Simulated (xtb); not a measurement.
# GFN2-xTB run of C2H3Al (SMILES [CH]1=[CH][AlH]1), part 2 of 2

xtb 6.7.1 later snapshot.

### Step 3. The doublet anion, same level

Input file detailed.inp:

```
$chrg -1
$spin 1
$end
```

Input file coord:

```
$coord angs
    -0.6637400    -0.5086900    -0.3079600  C
     0.4919900     0.1614400    -0.7293700  C
     0.1948600     0.3859300     1.1518100  Al
    -1.3162900    -1.0854300    -0.9665100  H
     0.8523900     0.1707100    -1.7595600  H
     0.4407900     0.8760500     2.6116000  H
$end
```

Run with:

```
$ xtb --input detailed.inp --grad -- coord | tee coord.out
```

The program printed:

```text
* xtb version 6.7.1
   ID    Z sym.   atoms
    1    6 C      1, 2
    2   13 Al     3
    3    1 H      4-6

           -------------------------------------------------
          |                Calculation Setup                |
           -------------------------------------------------

          program call               : xtb --input detailed.inp --grad -- coord
          coordinate file            : coord
          omp threads                :                     1

           -------------------------------------------------
          |                 G F N 2 - x T B                 |
           -------------------------------------------------

      * Hamiltonian:
        H0-scaling (s, p, d)           1.850000    2.230000    2.230000
        zeta-weighting                 0.500000
      * Dispersion:
        s8                             2.700000
        a1                             0.520000
        a2                             5.000000
        s9                             5.000000
      * Repulsion:
        kExp                           1.500000    1.000000
        rExp                           1.000000
      * Coulomb:
        alpha                          2.000000
        third order                    shell-resolved
        anisotropic                    true
        a3                             3.000000
        a5                             4.000000
        cn-shift                       1.200000
        cn-exp                         4.000000
        max-rad                        5.000000

          ...................................................
          :                      SETUP                      :
          :.................................................:
          :  # basis functions                  21          :
          :  # atomic orbitals                  20          :
          :  # shells                           10          :
          :  # electrons                        15          :
          :  max. iterations                   250          :
          :  Hamiltonian                  GFN2-xTB          :
          :  restarted?                      false          :
          :  GBSA solvation                  false          :
          :  PC potential                    false          :
          :  electronic temp.          300.0000000     K    :
          :  accuracy                    1.0000000          :
          :  -> integral cutoff          0.2500000E+02      :
          :  -> integral neglect         0.1000000E-07      :
          :  -> SCF convergence          0.1000000E-05 Eh   :
          :  -> wf. convergence          0.1000000E-03 e    :
          :  Broyden damping             0.4000000          :
          :  net charge                         -1          :
          :  unpaired electrons                  1          :
          ...................................................

 iter      E             dE          RMSdq      gap      omega  full diag
   1     -6.7206407 -0.672064E+01  0.143E+01    0.44       0.0  T
   2     -6.3567831  0.363858E+00  0.138E+01    0.72       1.0  T
   3     -6.9129936 -0.556211E+00  0.528E+00    0.64       1.0  T
   4     -6.9575125 -0.445189E-01  0.286E+00    0.98       1.0  T
   5     -6.9649437 -0.743112E-02  0.156E+00    0.94       1.0  T
   6     -6.9642154  0.728276E-03  0.131E+00    1.02       1.0  T
   7     -6.9654412 -0.122577E-02  0.595E-01    1.00       1.0  T
   8     -6.9645359  0.905234E-03  0.774E-01    0.86       1.0  T
   9     -6.9655259 -0.989970E-03  0.122E-01    0.99       1.0  T
  10     -6.9655225  0.342257E-05  0.644E-02    0.99       1.0  T
  11     -6.9655357 -0.132657E-04  0.352E-02    0.98       1.2  T
  12     -6.9655394 -0.370402E-05  0.162E-02    0.98       2.5  T
  13     -6.9655405 -0.109329E-05  0.893E-03    0.97       4.6  T
  14     -6.9655407 -0.183646E-06  0.483E-03    0.97       8.5  T
  15     -6.9655407 -0.238795E-07  0.243E-03    0.97      16.8  T
  16     -6.9655407 -0.305725E-08  0.115E-03    0.97      35.6  T
  17     -6.9655407 -0.152303E-08  0.546E-05    0.97     748.2  T
  18     -6.9655407  0.763833E-13  0.328E-05    0.97    1243.3  T

   *** convergence criteria satisfied after 18 iterations ***

         #    Occupation            Energy/Eh            Energy/eV
      -------------------------------------------------------------
         1        2.0000           -0.3264679              -8.8836
         2        2.0000           -0.2786533              -7.5825
         3        2.0000           -0.2459297              -6.6921
         4        2.0000           -0.2154145              -5.8617
         5        2.0000           -0.1350965              -3.6762
         6        2.0000           -0.1317404              -3.5848
         7        2.0000           -0.0900019              -2.4491
         8        1.0000           -0.0127324              -0.3465 (HOMO)
         9                          0.0229545               0.6246 (LUMO)
        10                          0.0400189               1.0890
        11                          0.0491501               1.3374
        12                          0.1324414               3.6039
        13                          0.1695326               4.6132
       ...                                ...                  ...
        20                          1.6825750              45.7852
      -------------------------------------------------------------
                  HL-Gap            0.0356869 Eh            0.9711 eV
             Fermi-level           -0.0231281 Eh           -0.6293 eV

 SCC (total)                   0 d,  0 h,  0 min,  0.003 sec
 SCC setup                      ...        0 min,  0.000 sec (  1.890%)
 Dispersion                     ...        0 min,  0.000 sec (  0.976%)
 classical contributions        ...        0 min,  0.000 sec (  0.180%)
 integral evaluation            ...        0 min,  0.000 sec ( 10.976%)
 iterations                     ...        0 min,  0.002 sec ( 67.592%)
 molecular gradient             ...        0 min,  0.001 sec ( 16.206%)
 printout                       ...        0 min,  0.000 sec (  1.775%)

         :::::::::::::::::::::::::::::::::::::::::::::::::::::
         ::                     SUMMARY                     ::
         :::::::::::::::::::::::::::::::::::::::::::::::::::::
         :: total energy              -6.864468639454 Eh    ::
         :: gradient norm              0.062573686481 Eh/a0 ::
         :: HOMO-LUMO gap              0.971090624108 eV    ::
         ::.................................................::
         :: SCC energy                -6.965540504804 Eh    ::
         :: -> isotropic ES            0.137922592123 Eh    ::
         :: -> anisotropic ES          0.014684283681 Eh    ::
         :: -> anisotropic XC          0.003453520050 Eh    ::
         :: -> dispersion             -0.003469129198 Eh    ::
         :: repulsion energy           0.101071865350 Eh    ::
         :: add. restraining           0.000000000000 Eh    ::
         :: total charge              -1.000000000000 e     ::
         :::::::::::::::::::::::::::::::::::::::::::::::::::::

           -------------------------------------------------
          |                Property Printout                |
           -------------------------------------------------

    * Orbital Energies and Occupations

         #    Occupation            Energy/Eh            Energy/eV
      -------------------------------------------------------------
         1        2.0000           -0.3264679              -8.8836
         2        2.0000           -0.2786533              -7.5825
         3        2.0000           -0.2459297              -6.6921
         4        2.0000           -0.2154145              -5.8617
         5        2.0000           -0.1350965              -3.6762
         6        2.0000           -0.1317404              -3.5848
         7        2.0000           -0.0900019              -2.4491
         8        1.0000           -0.0127324              -0.3465 (HOMO)
         9                          0.0229545               0.6246 (LUMO)
        10                          0.0400189               1.0890
        11                          0.0491501               1.3374
        12                          0.1324414               3.6039
        13                          0.1695326               4.6132
        14                          0.2557736               6.9600
        15                          0.4068201              11.0701
        16                          0.4110593              11.1855
        17                          0.5090179              13.8511
        18                          0.6784319              18.4611
        19                          0.7862192              21.3941
        20                          1.6825750              45.7852
      -------------------------------------------------------------
                  HL-Gap            0.0356869 Eh            0.9711 eV
             Fermi-level           -0.0231281 Eh           -0.6293 eV

     #   Z          covCN         q      C6AA      α(0)
     1   6          2.748    -0.219    33.811     9.521
     2   6          2.748    -0.219    33.828     9.524
     3  13          2.566     0.018   102.885    20.763
     4   1          0.924    -0.132     6.845     4.092
     5   1          0.924    -0.132     6.832     4.088
     6   1          0.879    -0.316    25.597     7.921

 Mol. C6AA /au·bohr⁶  :       1009.904022
 Mol. C8AA /au·bohr⁸  :      38265.584682
 Mol. α(0) /au        :         55.907966

Wiberg/Mayer (AO) data.
largest (>0.10) Wiberg bond orders for each atom

 ---------------------------------------------------------------------------
     #   Z sym  total        # sym  WBO       # sym  WBO       # sym  WBO
 ---------------------------------------------------------------------------
     1   6      3.733 --     2      1.808     3      0.955     4      0.942
     2   6      3.731 --     1      1.808     3      0.952     5      0.942
     3  13      2.817 --     1      0.955     2      0.952     6      0.858
     4   1      0.982 --     1      0.942
     5   1      0.983 --     2      0.942
     6   1      0.896 --     3      0.858
 ---------------------------------------------------------------------------

Topologies differ in total number of bonds
Writing topology from bond orders to xtbtopo.mol

molecular dipole:
                 x           y           z       tot (Debye)
 q only:       -0.069      -0.137      -0.407
   full:       -0.150      -0.293      -0.870       2.363
molecular quadrupole (traceless):
                xx          xy          yy          xz          yz          zz
 q only:        3.910      -2.251       4.305      -1.583      -4.402      -8.215
  q+dip:        2.695      -1.324       2.781      -1.130      -2.939      -5.476
   full:        3.370      -2.526       4.191      -1.255      -4.039      -7.561

           -------------------------------------------------
          | TOTAL ENERGY               -6.864468639454 Eh   |
          | GRADIENT NORM               0.062573686481 Eh/α |
          | HOMO-LUMO GAP               0.971090624108 eV   |
           -------------------------------------------------

------------------------------------------------------------------------
------------------------------------------------------------------------
 total:
 * wall-time:     0 d,  0 h,  0 min,  0.011 sec
 *  cpu-time:     0 d,  0 h,  0 min,  0.011 sec
 * ratio c/w:     1.000 speedup
 SCF:
 * wall-time:     0 d,  0 h,  0 min,  0.003 sec
 *  cpu-time:     0 d,  0 h,  0 min,  0.003 sec
 * ratio c/w:     0.999 speedup
```

Standard error:

```text
normal termination of xtb
```

It took 0.022 s on 1 thread of Arm Neoverse V1, shared host.

### Step 4. Summary of results

The summary covers parts 1 to 2.

At GFN2-xTB:

| quantity | value |
| --- | --- |
| singlet C2H3Al: total energy | -6.72512 Eh |
| singlet C2H3Al: dipole moment | 1.44 D |
| singlet C2H3Al: HOMO energy | -8.93 eV |
| singlet C2H3Al: LUMO energy | -7.25 eV |
| singlet C2H3Al: HOMO–LUMO gap | 1.67 eV |
| singlet C2H3Al: dispersion energy | -5.73 kJ/mol |
| singlet C2H3Al: largest force on an atom | 0.026 eV/Å |
| singlet C2H3Al: mean polarisability (D4 model) | 46.8 bohr³ |
| doublet anion: total energy | -6.86447 Eh |
| doublet anion: HOMO energy (partly filled) | -0.35 eV |
| doublet anion: LUMO energy | 0.62 eV |
| doublet anion: dispersion energy | -9.11 kJ/mol |
| doublet anion: largest force on an atom | 2.080 eV/Å |
| doublet anion: mean polarisability (D4 model) | 55.9 bohr³ |
| vertical electron affinity (to the doublet anion) | 3.792 eV |

What this shows: At fixed nuclei the extra electron is bound by 3.79 eV (366 kJ/mol). A minimal valence basis can't be trusted even for the sign of an electron affinity. xTB total energies overstate such differences by several eV unless an empirical shift is taken off; none is applied here.
